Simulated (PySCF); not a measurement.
**CH3N (methanimine): wB97X-V/STO-6G**

Aim: the vertical ionisation energy of CH3N (methanimine) at wB97X-V/STO-6G, from 2 runs. The job is set up through a Python script.

The results are computed with PySCF 2.14.0.

8 further runs of the same task are left out: 8 set aside as unsound or not needed.

### 1 Starting point

CH3N has 5 atoms, charge 0, and is taken as a singlet. As SMILES, `C=N`. The shape is that of a PBE0-D4/def2-TZVP optimisation.

Bond lengths: C1–N2 1.261 Å, C1–H3 1.096 Å, C1–H4 1.092 Å, N2–H5 1.021 Å. Angles: C1–N2–H5 111.0°, N2–C1–H3 124.9°, N2–C1–H4 118.8°, H3–C1–H4 116.3°.

### 2 A single-point energy at wB97X-V/STO-6G

File calc.py:

```python
from pyscf import gto, dft

mol = gto.Mole()
mol.atom = [
    ('C', (-0.037200, -0.386500, 0.038000)),
    ('N', (0.623200, 0.654300, -0.225900)),
    ('H', (-1.090200, -0.400600, 0.342700)),
    ('H', (0.457500, -1.356900, -0.036200)),
    ('H', (0.046700, 1.489800, -0.118600)),
]
mol.verbose = 3
mol.spin = 0
mol.max_memory = 1860
mol.basis = 'sto-6g'
mol.build()

calc0 = dft.RKS(mol, xc='wb97x-v')
calc0.nlcgrids.level = 1
calc0.grids.level = 5
calc0.conv_tol = 1e-10
calc0.kernel()
if not calc0.converged:
    calc0 = calc0.newton().run(calc0.mo_coeff, calc0.mo_occ)

energy = calc0.e_tot
print('E(%s) = %.9f' % ('WB97X-V', energy))
```

Started as:

```sh
$ OMP_NUM_THREADS=1 python calc.py
```

Log:

```text
converged SCF energy = -94.2903600385173
E(WB97X-V) = -94.290360039
```

It took 11 s on 1 thread of Arm Neoverse V2, shared host; peak memory 0.17 GiB.

### 3 The doublet cation, same level

File geometry.xyz:

```xyz
5

C     -0.037200    -0.386500     0.038000
N      0.623200     0.654300    -0.225900
H     -1.090200    -0.400600     0.342700
H      0.457500    -1.356900    -0.036200
H      0.046700     1.489800    -0.118600
```

File input.py:

```python
from pyscf import gto, dft

mol = gto.Mole()
mol.atom = 'geometry.xyz'
mol.basis = 'sto-6g'
mol.verbose = 3
mol.spin = 1
mol.max_memory = 1860
mol.charge = 1
mol.build()

mf = dft.UKS(mol, xc='wb97x-v')
mf.grids.level = 5
mf.nlcgrids.level = 1
mf.conv_tol = 1e-10
mf.kernel()
if not mf.converged:
    mf = mf.newton().run(mf.mo_coeff, mf.mo_occ)

energy = mf.e_tot
print('E = %.10f Eh' % energy)
```

Started as:

```sh
$ OMP_NUM_THREADS=1 python input.py
```

Log:

```text
WARN: HOMO -0.25393182291062 >= LUMO -0.253931822910621

converged SCF energy = -93.9500810799912  <S^2> = 0.76407481  2S+1 = 2.0140256
E = -93.9500810800 Eh
```

Wall time 18 s (1 thread of Arm Neoverse V2, shared host); peak memory 0.18 GiB.

### 4 What came out

Level: wB97X-V/STO-6G.

```
                                          quantity         value
                        singlet CH3N: total energy  -94.29036 Eh
                       singlet CH3N: dipole moment        1.78 D
                         singlet CH3N: HOMO energy      -7.93 eV
                         singlet CH3N: LUMO energy       5.23 eV
                       singlet CH3N: HOMO–LUMO gap      13.16 eV
                      doublet cation: total energy  -93.95008 Eh
doublet cation: HOMO energy (highest over α and β)     -21.02 eV
 doublet cation: LUMO energy (lowest over α and β)     -10.45 eV
                              doublet cation: ⟨S²⟩         0.764
vertical ionisation energy (to the doublet cation)      9.259 eV
```

In words: Removing an electron at fixed nuclei costs 9.26 eV (893 kJ/mol). −ε(HOMO) before ionisation, 7.93 eV, is 1.33 eV below this ionisation energy. In a minimal basis such a difference can be off by several eV, whatever the method. Mulliken charges (doublet cation) run from +0.01 on N2 to +0.38 on H5; they depend strongly on the basis.
